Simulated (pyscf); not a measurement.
Single points on ωB97X-D3(BJ)/def2-SVP structures (PySCF, gas phase).

Q: PBE/def2-TZVP puts the barrier of methane (CH₄) + H₃C–InH–Cl → H₃C–In(CH₃)–Cl + hydrogen (H₂) (four-centre exchange; singlet surface; C–H, H–In broken, C–In, H–H formed) at 47.2 kcal/mol and the reaction energy at +9.7 kcal/mol, from the separated reactants. What do r²SCAN/def2-TZVP, PBE0-D3(BJ)/def2-TZVP, ωB97M-D3(BJ)/def2-TZVP give on the same structures?

A: r²SCAN: ΔE‡ = 47.7 kcal/mol, ΔE = +9.6 kcal/mol; PBE0-D3(BJ): ΔE‡ = 48.1 kcal/mol, ΔE = +9.9 kcal/mol; ωB97M-D3(BJ): ΔE‡ = 52.5 kcal/mol, ΔE = +10.7 kcal/mol. PBE's barrier lies under all of them, by 0.5 to 5.4 kcal/mol. Its reaction energy matches one of them and lies within 0.9 kcal/mol of the others. On the reactant side the descent ends in a complex (not fully relaxed), 4.2 kcal/mol under the separated species and 54.5 kcal/mol under the saddle at ωB97X-D3(BJ)/def2-TZVP. At the saddle there is also a short H–In contact that neither side keeps. At ωB97X-D3(BJ)/def2-TZVP the barrier from the zero used here is 50.4 kcal/mol. The same reactants have a lower exit, to H₃C–InH–CH₃ + HCl (barrier +45.0 kcal/mol at ωB97M-D3(BJ)/def2-TZVP, against +52.5 kcal/mol here). One saddle was located; it need not be the lowest between these sides. Elements past Kr carry the def2 core potentials, without spin-orbit coupling.
